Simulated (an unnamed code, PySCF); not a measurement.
A molecule has these computed properties:

- dipole moment (CAM-B3LYP/def2-TZVPD, PySCF; gas phase, geometry ωB97X-D3(BJ)/def2-TZVPD) = 0.57 D
- mean static polarisability (ωB97X/def2-TZVPD, PySCF; gas phase, geometry ωB97X-D3(BJ)/def2-TZVPD) = 29.1 bohr³
- adiabatic electron affinity (CCSD(T)/CBS(aug-cc-pV(T+d)Z,aug-cc-pV(Q+d)Z) + [CCSDT(Q) - CCSD(T)]/aug-cc-pV(Q+d)Z + [CCSDTQ - CCSDT(Q)]/aug-cc-pV(D+d)Z + core + X2C, the unnamed code; electronic), positive where energy is released. No spin-orbit coupling) = 1.25 eV
- atomisation energy (CCSD(T)/CBS(cc-pV(Q+d)Z,cc-pV(5+d)Z) + [CCSDT(Q) - CCSD(T)]/cc-pV(Q+d)Z + [FCI - CCSDT(Q)]/cc-pV(D+d)Z + core + X2C, the unnamed code; electronic, to ground-state atoms. No spin-orbit coupling) = 154.2 kcal/mol
- mean static polarisability (CAM-B3LYP/def2-TZVPD, PySCF; gas phase, geometry ωB97X-D3(BJ)/def2-TZVPD) = 29.2 bohr³
- dipole moment (ωB97X/def2-TZVPD, PySCF; gas phase, geometry ωB97X-D3(BJ)/def2-TZVPD) = 0.64 D

Problem. To which candidate do these values belong?
A. P2 (SMILES P#P)
B. H6BP (SMILES B.P)
C. H2P (SMILES [PH2], multiplicity 2)
D. OP (SMILES O=[P], multiplicity 2)

Solution. C, H2P (SMILES [PH2], multiplicity 2). The others differ: OP (SMILES O=[P], multiplicity 2) has dipole moment 2.15 D (CAM-B3LYP/def2-TZVPD, PySCF; gas phase, geometry B3LYP-D3(BJ)/def2-TZVPD) and dipole moment 2.09 D (ωB97X/def2-TZVPD, PySCF; gas phase, geometry PBE0-D3(BJ)/def2-TZVPD); H6BP (SMILES B.P) has dipole moment 4.09 D (CAM-B3LYP/def2-TZVPD, PySCF; gas phase, geometry B3LYP-D3(BJ)/def2-TZVP) and mean static polarisability 47.3 bohr³ (CAM-B3LYP/def2-TZVPD, PySCF; gas phase, geometry B3LYP-D3(BJ)/def2-TZVP); P2 (SMILES P#P) has dipole moment 0.00 D (CAM-B3LYP/def2-TZVPD, PySCF; gas phase, geometry B3LYP-D3(BJ)/def2-TZVPD) and mean static polarisability 49.2 bohr³ (CAM-B3LYP/def2-TZVPD, PySCF; gas phase, geometry B3LYP-D3(BJ)/def2-TZVPD).
